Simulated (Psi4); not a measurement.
**doublet [C2HF3]+ at 4 levels**

Wanted: a comparison of 4 runs (U-revPBE/def2-SVPD, UBLYP/def2-SVPD, UPBE/def2-SVPD, USVWN5/def2-SVPD) of doublet [C2HF3]+. 

Program for the calculation: Psi4 1.11.

1 further run of the same task is left out (set aside as unsound or not needed).

### 1 The molecule

The species is [C2HF3]+ (6 atoms), meant as a doublet with charge +1. SMILES of the parent species: `FC=C(F)F`. The shape is that of a PBE0-D4/def2-TZVP optimisation. That shape belongs to the parent species and isn't relaxed for this state.

Bond lengths: F1–C2 1.332 Å, C2–C3 1.320 Å, C3–F4 1.308 Å, C3–F5 1.312 Å, C2–H6 1.080 Å. Angles: F1–C2–C3 120.8°, C2–C3–F4 125.2°, C2–C3–F5 122.9°, F4–C3–F5 111.9°, F1–C2–H6 116.4°, C3–C2–H6 122.8°.

### 2 The energy at U-revPBE/def2-SVPD (run 1)

File run.py:

```python
import psi4

psi4.set_memory('1600 MB')
psi4.set_num_threads(1)
psi4.core.set_output_file('psi4.out', False)

geom = psi4.geometry("""
1 2
F     -0.886000    -0.775600     1.311900
C     -0.353300     0.181600     0.553600
C      0.342700    -0.121300    -0.526600
F      0.577800    -1.334100    -0.955300
F      0.885500     0.787000    -1.303100
H     -0.524600     1.198400     0.873400
symmetry c1
""")

options = {'basis': 'def2-SVPD', 'reference': 'uks', 'puream': True, 'e_convergence': 1e-09, 'd_convergence': 1e-08, 'scf_type': 'pk', 'dft_radial_points': 99, 'dft_spherical_points': 590, 'maxiter': 200}
psi4.set_options(options)

e_tot, wfn = psi4.energy('revpbe', return_wfn=True)
psi4.oeprop(wfn, 'MAYER_INDICES', 'LOWDIN_CHARGES', 'QUADRUPOLE')
print('E =', round(e_tot, 9))
for k, v in sorted(psi4.core.scalar_variables().items()):
    print(f'{k:45s} {v:18.10f}')
```

Command:

```bash
$ python run.py
```

psi4.out:

```text
[...]
  Running in c1 symmetry.
[...]
  Nuclear repulsion =  173.973934715587177
[...]
  Multiplicity = 2
[...]
  Nalpha       = 20
  Nbeta        = 19
[...]
    Number of basis functions: 117
[...]
   @UKS iter   1:  -375.49975554807907    3.15403e-01   2.68921e-03 ADIIS/DIIS
[...]
   @UKS iter  13:  -375.54266029729280   -4.60432e-12   8.10067e-09 DIIS
[...]
   @S^2 Observed:                7.515478071E-01
[...]
  @UKS Final Energy:  -375.54266029729280
   => Energetics <=
    Nuclear Repulsion Energy =            173.9739347155871769
    One-Electron Energy =                -853.3299261991968478
    Two-Electron Energy =                 345.8006208306754843
    DFT Exchange-Correlation Energy =     -41.9872896443586683
    Empirical Dispersion Energy =           0.0000000000000000
    VV10 Nonlocal Energy =                  0.0000000000000000
    Total Energy =                       -375.5426602972927981
[...]
 Multipole Moments:
 ------------------------------------------------------------------------------------
     Multipole            Electronic (a.u.)      Nuclear  (a.u.)        Total (a.u.)
 ------------------------------------------------------------------------------------
 L = 1.  Multiply by 2.5417464519 to convert [e a0] to [Debye]
 Dipole X            :          0.5313066           -0.7984015           -0.2670949
 Dipole Y            :         -1.0093029            1.8358430            0.8265402
 Dipole Z            :         -0.8691672            1.3244476            0.4552804
 Magnitude           :                                                    0.9807082
 L = 2.  Multiply by 1.3450342976 to convert [e a0^2] to [Debye ang]
 Quadrupole XX       :        -81.5427262           65.4546122          -16.0881140
 Quadrupole XY       :        -20.1803919           19.4167383           -0.7636536
[...]
```

On the terminal:

```text
E = -375.542660297
CURRENT ENERGY                                   -375.5426602973
CURRENT REFERENCE ENERGY                         -375.5426602973
DD SOLVATION ENERGY                                 0.0000000000
DFT FUNCTIONAL TOTAL ENERGY                      -375.5426602973
DFT TOTAL ENERGY                                 -375.5426602973
DFT VV10 ENERGY                                     0.0000000000
DFT XC ENERGY                                     -41.9872896444
GRID ELECTRONS ALPHA                               19.9999998745
GRID ELECTRONS BETA                                18.9999998514
GRID ELECTRONS TOTAL                               38.9999997259
NUCLEAR REPULSION ENERGY                          173.9739347156
ONE-ELECTRON ENERGY                              -853.3299261992
PCM POLARIZATION ENERGY                             0.0000000000
PE ENERGY                                           0.0000000000
SCF ITERATION ENERGY                             -375.5426602973
SCF ITERATIONS                                     13.0000000000
SCF TOTAL ENERGY                                 -375.5426602973
TWO-ELECTRON ENERGY                               345.8006208307
XC GRID RADIAL POINTS                              99.0000000000
XC GRID SPHERICAL POINTS                          590.0000000000
XC GRID TOTAL POINTS                           337940.0000000000
```

Run time: 49 s. Hardware: 1 thread of Intel Xeon Platinum 8259CL at 2.50GHz (Skylake/Cascade Lake), shared host; peak memory 0.69 GiB.

### 3 Energy and forces at UBLYP/def2-SVPD (run 2)

File job.py:

```python
import psi4

psi4.set_memory('1600 MB')
psi4.set_num_threads(1)
psi4.set_output_file('psi4.out', False)

geom = psi4.geometry("""
1 2
F
C 1 1.332299
C 2 1.320226 1 120.77303
F 3 1.307647 2 125.15623 1 -0.00329
F 3 1.312476 4 111.93406 2 179.99605
H 2 1.079582 3 122.82721 4 -179.99264
symmetry c1
no_reorient
no_com
""")

psi4.set_options({
    'basis': 'def2-SVPD',
    'reference': 'uks',
    'puream': True,
    'e_convergence': 1e-09,
    'd_convergence': 1e-08,
    'scf_type': 'pk',
    'dft_radial_points': 99,
    'dft_spherical_points': 590,
    'maxiter': 200,
})

e, wfn = psi4.gradient('BLYP', molecule=geom, return_wfn=True)
psi4.oeprop(wfn, 'DIPOLE', 'LOWDIN_CHARGES', 'MAYER_INDICES', title='BLYP')
print('gradient / Eh bohr^-1')
print(e.np.round(6))
print(f'energy = {wfn.energy():.10f} Eh')
```

Command:

```bash
$ python job.py
```

psi4.out:

```text
[...]
  Running in c1 symmetry.
[...]
  Nuclear repulsion =  173.973909180387977
[...]
  Multiplicity = 2
[...]
  Nalpha       = 20
  Nbeta        = 19
[...]
    Number of basis functions: 117
[...]
   @UKS iter   1:  -375.56106270271528    3.24228e-01   3.03235e-03 ADIIS/DIIS
[...]
   @UKS iter  13:  -375.61365576517977   -2.55795e-12   5.86035e-09 DIIS
[...]
   @S^2 Observed:                7.512479626E-01
[...]
  @UKS Final Energy:  -375.61365576517977
   => Energetics <=
    Nuclear Repulsion Energy =            173.9739091803879774
    One-Electron Energy =                -853.3549505474370562
    Two-Electron Energy =                 345.8336569605486375
    DFT Exchange-Correlation Energy =     -42.0662713586793515
    Empirical Dispersion Energy =           0.0000000000000000
    VV10 Nonlocal Energy =                  0.0000000000000000
    Total Energy =                       -375.6136557651797716
[...]
  -Total Gradient:
     Atom            X                  Y                   Z
    ------   -----------------  -----------------  -----------------
       1        0.000003074850     0.004473248776    -0.033904855961
       2       -0.000012208549    -0.083165538757     0.088435771171
       3        0.000012219453     0.130092473018    -0.070954808434
       4       -0.000002620910    -0.023969388174    -0.000620868108
       5       -0.000003397300    -0.011998269303     0.023767807491
       6        0.000002942016    -0.015427446398    -0.006730931936
[...]
```

The script printed:

```text
gradient / Eh bohr^-1
[[ 3.00000e-06  4.47300e-03 -3.39050e-02]
 [-1.20000e-05 -8.31660e-02  8.84360e-02]
 [ 1.20000e-05  1.30092e-01 -7.09550e-02]
 [-3.00000e-06 -2.39690e-02 -6.21000e-04]
 [-3.00000e-06 -1.19980e-02  2.37680e-02]
 [ 3.00000e-06 -1.54270e-02 -6.73100e-03]]
energy = -375.6136557652 Eh
```

Wall time 64 s (1 thread of Intel Xeon Platinum 8259CL at 2.50GHz (Skylake/Cascade Lake), shared host); peak memory 0.69 GiB.

### 4 Energy and gradient at UPBE/def2-SVPD (run 3)

File calc.in:

```
memory 1.6 GB

molecule mol {
  1 2
  F
  C 1 1.332299
  C 2 1.320226 1 120.77303
  F 3 1.307647 2 125.15623 1 -0.00329
  F 3 1.312476 4 111.93406 2 179.99605
  H 2 1.079582 3 122.82721 4 -179.99264
  units angstrom
  symmetry c1
  no_reorient
  no_com
}

set globals {
  basis                def2-SVPD
  reference            uks
  puream               true
  e_convergence        1e-09
  d_convergence        1e-08
  scf_type             pk
  dft_radial_points    99
  dft_spherical_points 590
  maxiter              200
}

gradient('pbe')
print_variables()
```

Command:

```bash
$ psi4 -n 1 calc.in calc.out
```

calc.out:

```text
[...]
  Running in c1 symmetry.
[...]
  Nuclear repulsion =  173.973909180387977
[...]
  Multiplicity = 2
[...]
  Nalpha       = 20
  Nbeta        = 19
[...]
    Number of basis functions: 117
[...]
   @UKS iter   1:  -375.24162553305996    3.29590e-01   2.76176e-03 ADIIS/DIIS
[...]
   @UKS iter  13:  -375.28722256771988   -3.80851e-12   7.10690e-09 DIIS
[...]
   @S^2 Observed:                7.513817426E-01
[...]
  @UKS Final Energy:  -375.28722256771988
   => Energetics <=
    Nuclear Repulsion Energy =            173.9739091803879774
    One-Electron Energy =                -853.2984530484236529
    Two-Electron Energy =                 345.7578658119153943
    DFT Exchange-Correlation Energy =     -41.7205445115995914
    Empirical Dispersion Energy =           0.0000000000000000
    VV10 Nonlocal Energy =                  0.0000000000000000
    Total Energy =                       -375.2872225677198799
[...]
  -Total Gradient:
     Atom            X                  Y                   Z
    ------   -----------------  -----------------  -----------------
       1        0.000003048886     0.004912134360    -0.041453440818
       2       -0.000011786400    -0.080946253442     0.095502322491
       3        0.000012636087     0.135865990540    -0.074475882029
       4       -0.000003016980    -0.031064180828    -0.003678249750
       5       -0.000003504242    -0.012353939810     0.031587626415
       6        0.000002632215    -0.016412307070    -0.007490325255
[...]
```

Run time: 69 s. Hardware: 1 thread of Intel Xeon Platinum 8259CL at 2.50GHz (Skylake/Cascade Lake), shared host; peak memory 0.7 GiB.

### 5 Energy and gradient at USVWN5/def2-SVPD (run 4)

File calc.dat:

```
memory 1600 MB

molecule geom {
  1 2
  F     -0.886000    -0.775600     1.311900
  C     -0.353300     0.181600     0.553600
  C      0.342700    -0.121300    -0.526600
  F      0.577800    -1.334100    -0.955300
  F      0.885500     0.787000    -1.303100
  H     -0.524600     1.198400     0.873400
  symmetry c1
  no_reorient
  no_com
}

set basis def2-SVPD
set reference uks
set puream true
set e_convergence 1e-09
set d_convergence 1e-08
set scf_type pk
set dft_radial_points 99
set dft_spherical_points 590
set maxiter 200

e_tot, wfn = gradient("scf", dft_functional={"name": "SVWN5", "x_functionals": {"LDA_X": {}}, "c_functionals": {"LDA_C_VWN": {}}}, return_wfn=True)
oeprop(wfn, "QUADRUPOLE", "MAYER_INDICES", "MULLIKEN_CHARGES", title="SCF")
```

Command:

```bash
$ psi4 -n 1 calc.dat calc.out
```

calc.out:

```text
[...]
  Running in c1 symmetry.
[...]
  Nuclear repulsion =  173.973934715587177
[...]
  Multiplicity = 2
[...]
  Nalpha       = 20
  Nbeta        = 19
[...]
    Number of basis functions: 117
[...]
   @UKS iter   1:  -373.02100186947519    3.74737e-01   2.84517e-03 DIIS/ADIIS
[...]
   @UKS iter  13:  -373.07132788524802   -5.68434e-13   2.94688e-09 DIIS
[...]
   @S^2 Observed:                7.507211445E-01
[...]
  @UKS Final Energy:  -373.07132788524802
   => Energetics <=
    Nuclear Repulsion Energy =            173.9739347155871769
    One-Electron Energy =                -853.0309999959641800
    Two-Electron Energy =                 345.4201216812596158
    DFT Exchange-Correlation Energy =     -39.4343842861307152
    Empirical Dispersion Energy =           0.0000000000000000
    VV10 Nonlocal Energy =                  0.0000000000000000
    Total Energy =                       -373.0713278852480244
[...]
  -Total Gradient:
     Atom            X                  Y                   Z
    ------   -----------------  -----------------  -----------------
       1       -0.025813405561    -0.037862785521     0.037230369318
       2        0.068288497967     0.029294938036    -0.102565990741
       3       -0.084025789553     0.042706259406     0.130737060009
       4        0.013387065245    -0.040770911829    -0.022781701813
       5        0.024501638785     0.026668564570    -0.035870555609
       6        0.003658339147    -0.020042637152    -0.006743992225
[...]
```

Wall time 41 s (1 thread of Intel Xeon Platinum 8259CL at 2.50GHz (Skylake/Cascade Lake), shared host); peak memory 0.67 GiB.

### 6 All runs side by side

| run | level | task | energy (Eh) | HOMO energy (eV) | LUMO energy (eV) | ⟨S²⟩ | wall time |
| --- | --- | --- | --- | --- | --- | --- | --- |
| 1 | U-revPBE/def2-SVPD | energy | -375.542660 | -15.07 | -13.90 | 0.752 | 49 s |
| 2 | UBLYP/def2-SVPD | gradient | -375.613656 | -15.02 | -13.96 | 0.751 | 64 s |
| 3 | UPBE/def2-SVPD | gradient | -375.287223 | -15.14 | -14.02 | 0.751 | 69 s |
| 4 | USVWN5/def2-SVPD | gradient | -373.071328 | -15.26 | -14.43 | 0.751 | 41 s |

### 7 Summary of results

| quantity | value |
| --- | --- |
| run 4: total energy | -373.07133 Eh |
| run 4: HOMO energy (highest over α and β) | -15.26 eV |
| run 4: LUMO energy (lowest over α and β) | -14.43 eV |
| run 4: ⟨S²⟩ | 0.751 |
| run 4: largest force on an atom | 8.288 eV/Å |

What this shows: Totals of different functionals can't be ranked against each other. All runs together took 3.7 min, the longest 69 s.
